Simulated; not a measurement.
C₄H₆F₂ (`C/C=C\C(F)F`). The species carries charge 0 and has multiplicity 1. All single points use the PBE0-D4/def2-TZVP geometry. It is a higher conformer; a search finds a lower one.

```xyz
12

C    -0.243    1.501    0.625
C    -0.286    0.745   -0.657
C    -0.022   -0.540   -0.864
C     0.384   -1.520    0.172
F     1.593   -2.063   -0.148
F    -0.504   -2.554    0.210
H    -1.222    1.943    0.836
H     0.463    2.333    0.549
H     0.043    0.894    1.483
H    -0.573    1.332   -1.526
H    -0.095   -0.959   -1.863
H     0.462   -1.113    1.183
```

Problem. What is the dipole moment at r2SCAN/def2-TZVPP? (Best estimate.)

Solution. The calculation gave: 2.89 D, with components (-0.60, 2.81, 0.33) D in this frame, pointing from negative to positive charge.

Problem. And with PBE, B3LYP, ωB97M-V? (Estimate.)

Solution. Computed: PBE 2.77 D, B3LYP 2.94 D, ωB97M-V 2.93 D.

Problem. Give the Mulliken charges with r2SCAN, PBE, B3LYP in def2-TZVPP. (An estimate is asked.)

Solution. Computed: 
```json
{"atom": "C1", "r2SCAN": "-0.10", "PBE": "-0.20", "B3LYP": "-0.20"}
{"atom": "C2", "r2SCAN": "-0.07", "PBE": "-0.09", "B3LYP": "-0.10"}
{"atom": "C3", "r2SCAN": "-0.14", "PBE": "-0.13", "B3LYP": "-0.14"}
{"atom": "C4", "r2SCAN": "0.36", "PBE": "0.26", "B3LYP": "0.33"}
{"atom": "F5", "r2SCAN": "-0.21", "PBE": "-0.17", "B3LYP": "-0.21"}
{"atom": "F6", "r2SCAN": "-0.21", "PBE": "-0.17", "B3LYP": "-0.21"}
{"atom": "H7", "r2SCAN": "0.06", "PBE": "0.10", "B3LYP": "0.09"}
{"atom": "H8", "r2SCAN": "0.06", "PBE": "0.10", "B3LYP": "0.09"}
{"atom": "H9", "r2SCAN": "0.04", "PBE": "0.07", "B3LYP": "0.07"}
{"atom": "H10", "r2SCAN": "0.08", "PBE": "0.10", "B3LYP": "0.11"}
{"atom": "H11", "r2SCAN": "0.09", "PBE": "0.10", "B3LYP": "0.11"}
{"atom": "H12", "r2SCAN": "0.03", "PBE": "0.04", "B3LYP": "0.06"}
```

B3LYP here is the variant with VWN-RPA as its local correlation; programs differ in this.

Wall-clock times of runs on this molecule (12 atoms): PBE0-D4/def2-TZVPP single point, 2.9 s; wB97M-V/def2-TZVPP single point, 10 s; PBE0-D4/def2-TZVP relaxation, 2 min. They ran on 4 threads of Intel Xeon Platinum 8259CL. The hosts were shared, and the program was a development build.
